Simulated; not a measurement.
**CHAlB (sextet): inputs that go wrong**

1 input is run for CHAlB (sextet) as typed; the log has to tell whether the result can be used and what must change.

The runs use an electronic-structure code, Gaussian basis; the settings change from run to run.

21 further runs of the same task are left out: 11 that didn't finish, 10 set aside as unsound or not needed. Runs told in other sessions of the task aren't counted.

## Step 1: What is computed

The geometry is a PBE0/def2-TZVP stationary point (not a proven minimum) of the parent state, kept for this charge and spin.

4 atoms, charge 0, spin multiplicity 6.

Atoms are counted from 1 here; the program's logs count them from 0.

Bond lengths: Al1–C2 1.877 Å, Al1–B3 2.270 Å, C2–B3 1.412 Å, C2–H4 1.082 Å. Angles: C2–Al1–B3 38.4°, Al1–C2–B3 86.1°, Al1–C2–H4 134.4°, B3–C2–H4 139.6°, Al1–B3–C2 55.6°.

## Step 2: Try 1

File in.yaml:

```yaml
crystal:
  periodic: [false, false, false]
  atoms:
    - {symbol: Al, position_ang: [0.000000, 0.016173, 0.919434]}
    - {symbol: C, position_ang: [0.000000, 0.565027, -0.875065]}
    - {symbol: B, position_ang: [0.000000, -0.810360, -1.194541]}
    - {symbol: H, position_ang: [0.000000, 1.525932, -1.372524]}
basis:
  gaussian: {orbitals: STO-3G}
correlation: {method: sc_nevpt2, electrons: outside_noble_gas, active_space: {window: {electrons: 7, orbitals: 7}}}
accuracy: high
magnetization: {spin_polarized: true, initial_magnetization: 5}
```

On the command line:

```
> dft run in.yaml --threads 1 --pin off --events-out ev --progress --plain --max-ram 2393MiB
```

Output:

```text
Error: invalid value for `correlation.active_space`: it starts from restricted Hartree–Fock orbitals; set hamiltonian.xc: hf without magnetization.spin_polarized
```

Wall time 0.03 s (1 thread of Intel Xeon at 2.60GHz, shared host).

**Diagnosis.** The run was refused. An active space is asked on unrestricted orbitals. Fix: drop spin_polarized: true.

## Step 3: Summary

```tsv
try	level	ended	cause	time
1	NEVPT2(7,7)/STO-3G	refused	an active space is asked on unrestricted orbitals	0.03 s
```

1 refused.
